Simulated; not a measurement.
**A barrier at the coupled-cluster level**

Start structure (CH7OSi, doublet), relaxed at PBE0-D4/def2-TZVP:

H1  (0.399, -0.658, -0.421)
O2  (0.639, -0.088, -1.163)
Si3  (0.168, 1.484, -1.069)
C4  (-0.312, -1.645, 1.423)
H5  (0.756, 2.170, 0.117)
H6  (-1.313, 1.616, -0.976)
H7  (0.648, 2.138, -2.309)
H8  (0.280, -1.027, 2.083)
H9  (-1.353, -1.406, 1.252)
H10  (0.088, -2.583, 1.064)
(Å)

The step: SiH₄O ([OH][SiH3]) + CH₃ → SiH₃O ([O][SiH3]) + CH₄; bonds formed: H1–C4; bonds broken: H1–O2. Computed with an electronic-structure code (basis: def2-TZVPP and def2-QZVPP); correlated methods freeze the cores; orbitals are unrestricted. Extrapolation: Hartree–Fock as exp(−7.88 √X), correlation as X^−2.97. Energies below are by CCSD(T) at an estimated basis limit (MP2 extrapolated from triple and quadruple zeta, plus CCSD(T) − MP2 in triple zeta).

What are the electronic barrier and the energy of the step, from the start structure to the end structure? (Judge from chemistry; the value comes from the calculation.)

Computed: Barrier 0.941 eV; step energy 0.670 eV (uphill); reverse barrier, their difference, 0.271 eV. Barrier and step energy count from the start structure, the reverse barrier from the end structure.

The saddle point: One imaginary mode of 724i cm⁻¹.
```json
{"pair": "H1–C4", "start (Å)": "2.21", "saddle (Å)": "1.20", "end (Å)": "1.09"}
{"pair": "H1–O2", "start (Å)": "0.97", "saddle (Å)": "1.35", "end (Å)": "2.46"}
```

Zero-point energy (harmonic, PBE0-D4): ZPE is 1.898 eV at the start and 1.855 eV at the saddle, so the barrier goes from 0.941 to 0.899 eV.

T1 diagnostic: at most 0.023. ⟨S²⟩ of the unrestricted Hartree–Fock references: 0.76 to 0.78 (a pure state has 0.75).

Radical steps of this kind take place in plasma deposition and etching.

Labels in which every atom is bracketed show which atoms are joined, not bond orders.

For scale, one of the runs: CCSD(T)/def2-TZVPP, 202 basis functions, launched by `dft run in.yaml --threads 4 --pin off --events-out ev --progress --plain --max-ram 9574MiB`. Time: 2.7 min of wall clock on 4 CPU threads of an Arm Neoverse V1; the host was shared. Peak host memory: 6.5 GiB.
